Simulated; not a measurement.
1T (CdI2-type) ZrSe2, treated with r²SCAN+rVV10 (plane waves, PAW).

The run printed, among other lines:

```
Relaxation: its limit of steps is 80 (relax.max_steps)
Crystal: 3 atoms, lattice volume = 78.387 Å³
Basis set: ecut = 560 eV, 2347 PW (Γ), exchange–correlation on 90×90×150 points (27 copies of the dense FFT grid, shifted against one another)
Bands: 27, of which v1, the nominal top of the filled ones, is band 22 counted from 1 (21 counted from 0)
Symmetry: 12 space group operations
Space group: P-3m1 (ITA 164), of the structure as read, at distance tolerance 4.3e-5 Å
k-points: 100 of 864
Functional: x = r2scan, c = r2scan + rvv10(b = 11.95, C = 0.0093); τ floored in thin density (d = 2e-4 eV/Å³)
SCF iter   1: F=—  HF=-15151.942967 eV  |F-HF|=—  |Δ(HF+E_count)|=         —  Δρ=9.87e-3  dr2=2.34e-1  dr2_τ=2.04e-2
SCF iter   2: F=—  HF=-15151.929409 eV  |F-HF|=—  |Δ(HF+E_count)|=   1.36e-2  Δρ=3.00e-3  dr2=6.67e-3  dr2_τ=4.68e-3
  ...
SCF 1 converged in 7 iterations: F = -15151.931779 eV  dr2 = 3.03e-8
Crystal: 3 atoms, lattice volume = 78.387 Å³
Basis set: ecut = 560 eV, 2335 PW (Γ), exchange–correlation on 90×90×150 points (27 copies of the dense FFT grid, shifted against one another)
Initial density: handed on by an earlier stage of this run
SCF 2 converged in 7 iterations: F = -15151.911237 eV  dr2 = 9.52e-8
Crystal: 3 atoms, lattice volume = 78.387 Å³
SCF 3 converged in 10 iterations: F = -15151.937070 eV  dr2 = 2.87e-12
Crystal: 3 atoms, lattice volume = 78.387 Å³
SCF 4 converged in 5 iterations: F = -15151.937080 eV  dr2 = 9.13e-10
Crystal: 3 atoms, lattice volume = 78.387 Å³
SCF iter   4: F=—  HF=-15151.937082 eV  |F-HF|=—  |Δ(HF+E_count)|=   4.97e-9  Δρ=2.53e-7  dr2=2.51e-11  dr2_τ=3.68e-12
SCF iter   5: F=-15151.937082 eV  HF=-15151.937082 eV  |F-HF|=7.28e-12  |Δ(HF+E_count)|=  4.73e-11  Δρ=5.09e-8  dr2=1.67e-12  dr2_τ=3.08e-13
SCF 5 converged in 5 iterations: F = -15151.937082 eV  dr2 = 1.67e-12
SCF converged after 5 iterations
Free energy (F): -15151.937082 eV
Internal energy: -15151.937082 eV  (E = F + TS)
E sigma→0 (E₀):  -15151.937082 eV
Fermi energy:    8.561784 eV
--- Forces (eV/Å), atoms counted from 1 ---
  atom   1  Zr     0.00000000     0.00000000     0.00000000
  atom   2  Se     0.00000000    -0.00000000     0.00045668
  atom   3  Se     0.00000000     0.00000000    -0.00045668
--- Stress (GPa, compression-positive) ---
       -0.508166       0.000000      -0.000000
        0.000000      -0.508166       0.000000
       -0.000000       0.000000      -0.503752
  P = ⅓ Tr σ = -0.5067 GPa (-5.067 kbar)
```

### Question
Write an input file that could have produced this run (the log leaves some choices open).

### Answer
Several could match; the one computed here: 
Input:
```yaml
crystal:
  lattice:
    - [1.9066722385, -3.3024531905, 0.0]
    - [1.9066722385, 3.3024531905, 0.0]
    - [0.0, 0.0, 6.2244709414]
  atoms:
    - { symbol: Zr, position: [0.0, 0.0, 0.0] }
    - { symbol: Se, position: [0.3333333333, 0.6666666667, 0.253679067] }
    - { symbol: Se, position: [0.6666666667, 0.3333333333, 0.746320933] }
basis:
  ecutwfc: 560
  ecutrho_ratio: 4
  xc_grid: 3
kpoints:
  mp_grid: { grid: [12, 12, 6] }
hamiltonian:
  xc: r2scan
  dispersion: rvv10
  pseudopotentials: { kind: paw }
scf:
  occupations: { method: fermi_dirac, width: 0.01 }
output:
  forces: true
  stress: true
  eigenvalues: true
relax:
  f_tol: 0.004
  escape_saddle: false
  max_steps: 80
  cell: { stress_tol: 0.02, fix: [volume] }
```

The cell is one volume of an energy–volume scan, off the minimum.

The PAW data were made under PBE.
